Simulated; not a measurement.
Wavefunction ladder for C4H2N2, SMILES `N#C/C=C/C#N`

```xyz
8

N     0.1749    2.9717    0.1881
C     0.1905    1.8495   -0.0710
C     0.2221    0.4742   -0.4157
C    -0.2224   -0.4741    0.4156
C    -0.1906   -1.8495    0.0710
N    -0.1740   -2.9717   -0.1878
H     0.6254    0.2228   -1.3905
H    -0.6259   -0.2227    1.3903
```

The species carries charge 0 and has multiplicity 1. The structure was optimised at the PBE0-D4/def2-TZVP level. Frozen core, restricted reference. CBS rows extrapolate triple and quadruple zeta; past MP2 they add the triple-zeta difference.

```csv
basis,HF (Eh),MP2 corr.,CCSD corr.,(T),CCSD(T) total
def2-SVP,-261.28671,-0.80877,-0.82977,-0.03724,-262.15372
def2-TZVPP,?,-0.97581,-0.98394,-0.05416,?
def2-QZVPP,-261.59949,?,–,–,–
CBS(def2),-261.60088,?,?,as TZ,?
```

(1) Fill in the withheld values. (An estimate is asked.)

Results:

(1) The program gave: def2-TZVPP HF (Eh): -261.58935; def2-TZVPP CCSD(T) total: -262.62745; def2-QZVPP MP2 corr.: -1.03926; CBS(def2) MP2 corr.: -1.08627; CBS(def2) CCSD corr.: -1.09440; CBS(def2) CCSD(T) total: -262.74944.

Wall-clock times of runs on this molecule (8 atoms): PBE0-D4/def2-SVP single point, 0.75 s; CCSD(T)/def2-SVP single point, 3.9 s; MP2/def2-QZVPP single point, 18 s; CCSD(T)/def2-TZVPP single point, 85 s. They ran on 4 threads of Arm Neoverse V1. The hosts were shared, so the times are rough. The program was a development build.
